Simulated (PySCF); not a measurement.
Ionisation and electron attachment of methyl acetate

Molecule: methyl acetate, `COC(C)=O` (C3H6O2). Atom numbers as in the mapped SMILES `[CH3:1][O:2][C:3]([CH3:4])=[O:5]`.

These are calculated values, PBE0-D3(BJ)/ma-def2-TZVP in PySCF (grid level 2) at geometries from GFN2-xTB. The prefix ma- adds one diffuse s and one diffuse p function on all atoms but H. Zero-point and thermal terms (298.15 K, 1 bar) come from unscaled GFN2-xTB harmonic frequencies, with soft modes damped to free rotors in the entropy.

Frontier levels of the parent: HOMO -8.03 eV, LUMO 0.08 eV.

Oxidation to the radical cation:
```
Vertical ionisation energy (electronic)              : 10.34 eV
Adiabatic ionisation energy (with zero-point energy) : 10.24 eV
Adiabatic, electronic part                           : 10.37 eV
Vertical gap at the product's structure              : 10.21 eV
⟨S²⟩ of the product                                  : 0.756
Largest spin populations                             : O5 0.80, C4 0.15, O2 0.09
Largest changes of atomic charge                     : O5 0.47, O2 0.14
Potential in DMF                                     : 7.93 V absolute, 3.53 V against Fc+/Fc computed at 4.40 V (solvation -21 → -244 kJ/mol)
Potential in dichloromethane                         : 8.12 V absolute, 3.56 V against Fc+/Fc computed at 4.56 V (solvation -18 → -222 kJ/mol)
```

Reduction to the radical anion:
- Vertical electron affinity (electronic): -0.78 eV
- Adiabatic electron affinity (with zero-point energy): -1.26 eV
- Adiabatic, electronic part: -1.37 eV
- Vertical gap at the product's structure: 0.17 eV
- ⟨S²⟩ of the product: 0.755
- Largest spin populations: C3 0.58, O5 0.23, H (on C4) 0.10
- Largest changes of atomic charge: C3 -0.35, O5 -0.20, O2 -0.13, H (on C4) -0.11
- Potential in DMF: 1.08 V absolute, -3.31 V against Fc+/Fc computed at 4.40 V (solvation -21 → -248 kJ/mol)
- Potential in dichloromethane: 0.86 V absolute, -3.70 V against Fc+/Fc computed at 4.56 V (solvation -18 → -224 kJ/mol)

Solvents are IEF-PCM continua (electrostatics only, gas-phase structures); absolute potentials refer to an electron at rest in vacuum. Fc+/Fc in DMF, 4.40 V, is PBE0-D3(BJ)/ma-def2-TZVP on PBE0-D3(BJ)/def2-SVP structures with GFN2-xTB thermal terms. Benchmark calculations put it near 5.0 V in acetonitrile and DMSO, so it is about 0.6 V low, and the value against it can read up to that much too high. Fc+/Fc in dichloromethane, 4.56 V, is PBE0-D3(BJ)/ma-def2-TZVP on PBE0-D3(BJ)/def2-SVP structures with GFN2-xTB thermal terms. Benchmark calculations put it near 5.0 V in acetonitrile and DMSO, so it is about 0.4 V low, and the value against it can read up to that much too high.

Measured values (NIST Chemistry WebBook, evaluated or the median of agreeing entries): adiabatic ionisation energy 10.25 eV (computed 10.24, difference -0.01).

Known limits: the gas-phase radical anion comes out unbound at this level, so its gas-phase values hang on the basis; the relaxed radical cation lies 0.03 eV above the vertical state at this level, which can't hold for one state at its own minimum: the structure, made at another level, misses this level's minimum; the relaxed radical anion lies 0.59 eV above the vertical state at this level, which can't hold for one state at its own minimum: the vertical value probably belongs to another state, whose extra electron only the basis set holds, so vertical and adiabatic values aren't comparable; the value from this structure is no true adiabatic energy; a negative vertical affinity means that the electron isn't bound at that structure, so the value and what is derived from it hang on the basis.

Differences come from unrounded values, so a last digit can differ from that of the printed terms.

Cost: a run of the PySCF calculation behind this (11 atoms in its input) took 4.9 min (wall time) on one thread of Arm Neoverse N1, with a peak memory of 0.67 GiB. The host was shared with other jobs, which can slow a run.
